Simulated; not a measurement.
The input, for the program:

```yaml
crystal:
  periodic: [false, false, false]
  atoms:
    - {symbol: As, position_ang: [0.000000, 0.000000, 0.000000]}
    - {symbol: Be, position_ang: [0.000000, 0.000000, 2.173100]}
basis:
  gaussian: {orbitals: aug-cc-pVDZ}
total_charge: 1
correlation: {active_space: {ras: {orbitals: [3, 0, 41], electrons: 26, max_holes: 2, max_particles: 2}, fixed_orbitals: true}}
output: {forces: true}
```

```sh
$ dft run in.yaml --threads 1 --pin off --events-out ev --progress --plain --max-ram 2393MiB
```

(1) What does the program do with this input?

Answers

(1) Stopped by an error. The settings were drawn as a stress test.
```
636 factors; integrals over basis functions are off by at most 6.8e-4 eV
mean field evaluation 1: about -61182.2143 eV, gradient 1.2e1 eV
mean field evaluation 2: about -61182.2289 eV, gradient 1.2e1 eV
mean field evaluation 4: about -61182.8413 eV, gradient 1.0e0 eV
mean field evaluation 8: about -61182.8674 eV, gradient 1.7e-1 eV
mean field evaluation 16: about -61182.0840 eV, gradient 1.0e1 eV
mean field evaluation 32: about -61182.8682 eV, gradient 1.4e-6 eV
mean field -61182.86822407 eV, -2248.4289359970 hartree, gradient 1.4e-6 eV, S^2 0.000000; 2 other end points of the search recorded, 0 dependent functions left out
reference -61182.86822407 eV, -2248.4289359970 hartree; 18, 18 occupied and 41, 41 virtual orbitals, 636 factors
Error: 1 states are sought, and the space of determinants holds 0 states of this symmetry and spin
```

Time and hardware: the run behind this (2 atoms in its input) lasted 0.96 s of wall time on one thread of Arm Neoverse V1. The host was shared, and the program was a development build.
